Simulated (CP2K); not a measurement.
**C3H3N (acrylonitrile): HF/STO-3G**

What is the vertical ionisation energy of C3H3N (acrylonitrile) at HF/STO-3G? 

Program for the calculation: CP2K 2026.2.

2 further runs of the same task are left out: 2 set aside as unsound or not needed.

### 1 The system as given

C3H3N: 7 atoms, total charge 0, spin state singlet. SMILES: `C=CC#N`. Geometry: relaxed at PBE0-D4/def2-TZVP.

Bond lengths: C1–C2 1.329 Å, C2–C3 1.423 Å, C3–N4 1.152 Å, C1–H5 1.083 Å, C1–H6 1.083 Å, C2–H7 1.085 Å. Angles: C1–C2–C3 122.7°, C2–C3–N4 178.9°, C1–C2–H7 121.5°, C3–C2–H7 115.8°, C2–C1–H5 121.6°, C2–C1–H6 120.6°, H5–C1–H6 117.9°.

### 2 The energy at HF/STO-3G

calc.inp reads:

```
&GLOBAL
 PROJECT_NAME calc
 RUN_TYPE ENERGY
 PRINT_LEVEL MEDIUM
&END GLOBAL
&FORCE_EVAL
 METHOD QS
 &DFT
  BASIS_SET_FILE_NAME ./sto_3g.basis
  POTENTIAL_FILE_NAME POTENTIAL
  &QS
   METHOD GAPW
   EPS_DEFAULT 1.0E-10
  &END QS
  &MGRID
   CUTOFF 280
   REL_CUTOFF 50
   NGRIDS 4
  &END MGRID
  &POISSON
   PERIODIC NONE
   POISSON_SOLVER MULTIPOLE
  &END POISSON
  &SCF
   SCF_GUESS ATOMIC
   EPS_SCF 1.0E-07
   MAX_SCF 150
   ADDED_MOS 3
   &DIAGONALIZATION
    ALGORITHM STANDARD
   &END DIAGONALIZATION
   &MIXING
    METHOD DIRECT_P_MIXING
    ALPHA 0.4
   &END MIXING
  &END SCF
  &XC
   &XC_FUNCTIONAL NONE
   &END XC_FUNCTIONAL
   &HF
    FRACTION 1
    &SCREENING
     EPS_SCHWARZ 1.0E-10
    &END SCREENING
    &MEMORY
     MAX_MEMORY 1050
    &END MEMORY
   &END HF
  &END XC
  &PRINT
   &MOMENTS
    PERIODIC F
    REFERENCE COM
    MAX_MOMENT 1
   &END MOMENTS
   &MO ON
    ENERGIES T
    OCCUPATION_NUMBERS T
    NDIGITS 6
    &EACH
     QS_SCF 0
    &END EACH
    ADD_LAST NUMERIC
   &END MO
   &LOWDIN ON
   &END LOWDIN
   &HIRSHFELD OFF
   &END HIRSHFELD
  &END PRINT
 &END DFT
 &SUBSYS
  &CELL
   ABC 9.4 11.4 8.9
   PERIODIC NONE
  &END CELL
  &COORD
   C     -0.540840     0.829550    -0.350560
   C      0.371580     0.105220     0.289410
   C      0.413320    -1.315880     0.218830
   N      0.465120    -2.465750     0.175380
   H     -1.304630     0.366690    -0.963300
   H     -0.540500     1.909410    -0.272510
   H      1.135950     0.570750     0.902750
  &END COORD
  &TOPOLOGY
   &CENTER_COORDINATES
   &END CENTER_COORDINATES
  &END TOPOLOGY
  &KIND C
   BASIS_SET STO-3G
   POTENTIAL ALL
   LEBEDEV_GRID 194
   RADIAL_GRID 100
  &END KIND
  &KIND N
   BASIS_SET STO-3G
   POTENTIAL ALL
   LEBEDEV_GRID 194
   RADIAL_GRID 100
  &END KIND
  &KIND H
   BASIS_SET STO-3G
   POTENTIAL ALL
   LEBEDEV_GRID 194
   RADIAL_GRID 100
  &END KIND
 &END SUBSYS
&END FORCE_EVAL
```

The run is started by

```
$ OMP_NUM_THREADS=1 cp2k.psmp -i calc.inp -o calc.out
```

What it wrote:

```text
CP2K| version string:                                       CP2K version 2026.2
 CP2K| Input file name                                                  calc.inp

 GLOBAL| Basis set file name                                      ./sto_3g.basis
 GLOBAL| Potential file name                                           POTENTIAL
 GLOBAL| Coordinate file name                                      __STD_INPUT__
 GLOBAL| Method name                                                        CP2K
 GLOBAL| Project name                                                       calc
 GLOBAL| Run type                                                         ENERGY
 GLOBAL| FFT library                                                       FFTW3
 GLOBAL| Diagonalization library                                       ScaLAPACK
 GLOBAL| Global print level                                               MEDIUM
 GLOBAL| Total number of message passing processes                             1
 GLOBAL| Number of threads for this process                                    1
 GLOBAL| CPU model name                                                  UNKNOWN

 CELL| Volume [angstrom^3]:                                           953.724000
 CELL| Vector a [angstrom]:       9.400     0.000     0.000   |a| =     9.400000
 CELL| Vector b [angstrom]:       0.000    11.400     0.000   |b| =    11.400000
 CELL| Vector c [angstrom]:       0.000     0.000     8.900   |c| =     8.900000
 CELL| Angle (b,c), alpha [degree]:                                    90.000000
 CELL| Angle (a,c), beta  [degree]:                                    90.000000
 CELL| Angle (a,b), gamma [degree]:                                    90.000000
 CELL| Numerically orthorhombic:                                             YES
 CELL| Periodicity                                                          NONE

 GENERATE|  Preliminary Number of Bonds generated:                             0
 GENERATE|  Achieved consistency in connectivity generation.

 PW_GRID| Information for grid number                                          1
 PW_GRID| Cutoff [a.u.]                                                     24.5
 PW_GRID| spherical cutoff:                                                   NO
 PW_GRID|   Bounds   1              0      49                Points:          50
 PW_GRID|   Bounds   2              0      49                Points:          50
 PW_GRID|   Bounds   3              0      49                Points:          50
 PW_GRID| Volume element (a.u.^3)  0.5149E-01     Volume (a.u.^3)      6436.0487
 PW_GRID| Grid span                                                    HALFSPACE

 DFT| Spin restricted Kohn-Sham (RKS) calculation                            RKS
 DFT| Multiplicity                                                             1
 DFT| Number of spin states                                                    1
 DFT| Charge                                                                   0
 DFT| Self-interaction correction (SIC)                                       NO
 DFT| Cutoffs: density                                              1.000000E-10
 DFT|          gradient                                             1.000000E-10
 DFT|          tau                                                  1.000000E-10
 DFT|          cutoff_smoothing_range                               0.000000E+00
 DFT| XC density smoothing                                                  NONE
 DFT| XC derivatives                                                          PW

 FUNCTIONAL| NO EXCHANGE-CORRELATION FUNCTIONAL USED.

[... 205 lines left out ...]
  Step     Update method      Time    Convergence         Total energy    Change
[... 1 line left out ...]
  Decoupling Energy:                                               0.0000005250
[... 2 lines left out ...]
  Decoupling Energy:                                               0.0001872392
[... 1 line left out ...]
  Decoupling Energy:                                               0.0002574321
[... 1 line left out ...]
  Decoupling Energy:                                               0.0002756577
[... 1 line left out ...]
  Decoupling Energy:                                               0.0002780298
[... 1 line left out ...]
  Decoupling Energy:                                               0.0002750369
[... 1 line left out ...]
  Decoupling Energy:                                               0.0002705507
[... 1 line left out ...]
  Decoupling Energy:                                               0.0002660930
[... 1 line left out ...]
  Decoupling Energy:                                               0.0002622153
[... 1 line left out ...]
  Decoupling Energy:                                               0.0002490947
[... 1 line left out ...]
  Decoupling Energy:                                               0.0002490813
[... 1 line left out ...]
  Decoupling Energy:                                               0.0002489268
[... 1 line left out ...]
  Decoupling Energy:                                               0.0002489540
[... 1 line left out ...]
  Decoupling Energy:                                               0.0002489604
[... 1 line left out ...]
  Decoupling Energy:                                               0.0002489552
[... 1 line left out ...]
  Decoupling Energy:                                               0.0002489559
[... 1 line left out ...]
  Decoupling Energy:                                               0.0002489566
[... 1 line left out ...]
  Decoupling Energy:                                               0.0002489563
[... 1 line left out ...]
  Decoupling Energy:                                               0.0002489569
[... 2 lines left out ...]
  *** SCF run converged in    19 steps ***

  Electronic density on regular grids:        -21.2731522751        6.7268477249
  Core density on regular grids:                2.9999999986      -25.0000000014
  Hard and soft densities (Lebedev):          -34.8695032011      -28.1426555585
  Total Rho_soft + Rho1_hard - Rho1_soft      -27.9999999177
  Total charge density (r-space):             -24.9999999191
  Total Rho_soft + Rho0_soft (g-space):         0.0000000182

  Overlap energy of the core charge distribution:               0.00003888367436
  Self energy of the core charge distribution:               -139.36923847694638
  Core Hamiltonian energy:                                    -26.22824200104604
  Hartree energy:                                              55.60662495299068
  Exchange-correlation energy:                                  0.00000000000000
  Hartree-Fock Exchange energy:                               -23.20621368466120

  GAPW| Exc from hard and soft atomic rho1:                     0.00000000000000
  GAPW| local Eh = 1 center integrals:                        -34.43072999987847

  Total energy:                                              -167.62776032586709

 MO| EIGENVALUES AND OCCUPATION NUMBERS
 MO|
 MO|  Index      Eigenvalue [a.u.]        Eigenvalue [eV]             Occupation
 MO|      1             -15.355392            -417.841475               2.000000
 MO|      2             -11.089124            -301.750415               2.000000
 MO|      3             -11.076014            -301.393674               2.000000
[... 13 lines of this table left out ...]
 MO|     17               0.452916              12.324481               0.000000
 MO| Sum:                                                              28.000000
 MO| E(Fermi):           -0.336772 a.u.         -9.164025 eV
 MO| Band gap:            0.560633 a.u.         15.255603 eV

 !-----------------------------------------------------------------------------!
                     Mulliken Population Analysis

 #  Atom  Element  Kind  Atomic population                           Net charge
       1     C        1          6.087981                             -0.087981
       2     C        1          6.061908                             -0.061908
       3     C        1          5.927153                              0.072847
       4     N        2          7.190360                             -0.190360
       5     H        3          0.912148                              0.087852
       6     H        3          0.914356                              0.085644
       7     H        3          0.906093                              0.093907
 # Total charge                             28.000000                  0.000000

 !-----------------------------------------------------------------------------!

 LOWDIN POPULATION ANALYSIS

 #  Atom  Element  Kind  Atomic population                           Net charge
       1     C        1          6.022432                             -0.022432
       2     C        1          6.029541                             -0.029541
       3     C        1          5.976064                              0.023936
       4     N        2          7.129084                             -0.129084
       5     H        3          0.948378                              0.051622
       6     H        3          0.950094                              0.049906
       7     H        3          0.944407                              0.055593
 # Total charge                             28.000000                 -0.000000

 ELECTRIC/MAGNETIC MOMENTS
  Reference Point [Bohr]              9.35204187     10.00630734      8.60946658
  Charges
    Electronic=    -28.00000000    Core=    28.00000000    Total=     0.00000000
  Dipoles are based on the traditional operator.
  Dipole moment [Debye]
    X= -0.4225118E+00 Y=  0.3176506E+01 Z= -0.9178392E-01  Total=      3.2057961

 ENERGY| Total FORCE_EVAL ( QS ) energy [hartree]           -167.627760325867087

 MEMORY| Estimated peak process memory [MiB]                                 501

 -------------------------------------------------------------------------------
 ----                             MULTIGRID INFO                            ----
 -------------------------------------------------------------------------------
 count for grid        1:           1588          cutoff [a.u.]          140.00
 count for grid        2:            403          cutoff [a.u.]           46.67
 count for grid        3:            144          cutoff [a.u.]           15.56
 count for grid        4:              4          cutoff [a.u.]            5.19
 total gridlevel count  :           2139

 -------------------------------------------------------------------------------
 -                                                                             -
 -                                T I M I N G                                  -
 -                                                                             -
 -------------------------------------------------------------------------------
 SUBROUTINE                       CALLS  ASD         SELF TIME        TOTAL TIME
                                MAXIMUM       AVERAGE  MAXIMUM  AVERAGE  MAXIMUM
 CP2K                                 1  1.0    0.010    0.010    4.063    4.063
 qs_energies                          1  2.0    0.000    0.000    3.829    3.829
 scf_env_do_scf                       1  3.0    0.000    0.000    3.691    3.691
 scf_env_do_scf_inner_loop           19  4.0    0.001    0.001    3.691    3.691
 fft_wrap_pw1pw2                    215  9.3    0.002    0.002    2.575    2.575
 qs_ks_update_qs_env                 19  5.0    0.000    0.000    2.518    2.518
 rebuild_ks_matrix                   19  6.0    0.000    0.000    2.517    2.517
 qs_ks_build_kohn_sham_matrix        19  7.0    0.002    0.002    2.517    2.517
 fft_wrap_pw1pw2_140                 98 10.1    0.027    0.027    2.394    2.394
 fft3d_s                            216 11.3    1.581    1.581    1.588    1.588
 qs_rho_update_rho_low               20  5.0    0.000    0.000    1.235    1.235
 calculate_rho_elec                  20  6.0    0.060    0.060    1.232    1.232
 density_rs2pw                       20  7.0    0.001    0.001    1.091    1.091
 sum_up_and_integrate                19  8.0    0.000    0.000    0.770    0.770
 integrate_v_rspace                  19  9.0    0.001    0.001    0.769    0.769
 -------------------------------------------------------------------------------

 -------------------------------------------------------------------------------
```

It took 4.5 s on 1 thread of Arm Neoverse V2, shared host; peak memory 0.49 GiB.

(Part 1 of 2 ends here.)
